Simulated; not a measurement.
Basis sets compared for the cluster C5⁻. Charge -1, multiplicity 2. Geometry PBE-D4/def2-SVPD. The program on 4 threads of Arm Neoverse V2 on a shared host; times are rough, and most runs start from earlier orbitals.

```xyz
5

C    -0.9534    0.0217   -0.9031
C     0.9544   -0.0035    0.9023
C     1.8991   -0.0150    1.7954
C    -1.8976    0.0351   -1.7967
C    -0.0024   -0.0382    0.0020
```

B3LYP takes the VWN-RPA correlation. At PBE-D4/def2-SVPD, B3LYP-D4/6-31G the highest occupied level of the charge -1 doublet lies above zero (up to 0.06 eV). By energy differences its removal costs 3.26 eV (vertical, to the charge 0 singlet, at LC-ωPBE (ω = 0.30 bohr⁻¹)/def2-TZVPD). The structure comes from a short search, and lower isomers may exist.

```
            level  functions  energy (Eh)  HOMO (eV)  LUMO (eV)  wall time
 PBE-D4/def2-SVPD        100    -189.9387       0.06       0.27        3 s
   B3LYP-D4/6-31G         45    -190.2483       0.03       1.73     0.85 s
PBE0-D4/def2-SVPD        100    -189.9285      -1.10       1.02      1.9 s
```

Task: Estimate the rows for PBE-D4/def2-TZVPD, B3LYP-D4/def2-TZVPD, PBE0-D4/def2-TZVPD.

Result: 
| level | functions | energy (Eh) | HOMO (eV) | LUMO (eV) | wall time |
| --- | --- | --- | --- | --- | --- |
| PBE-D4/def2-TZVPD | 185 | -190.1433 | -0.02 | 0.20 | 3 s |
| B3LYP-D4/def2-TZVPD | 185 | -190.3892 | -0.88 | 0.86 | 4.3 s |
| PBE0-D4/def2-TZVPD | 185 | -190.1331 | -1.14 | 0.97 | 4.2 s |
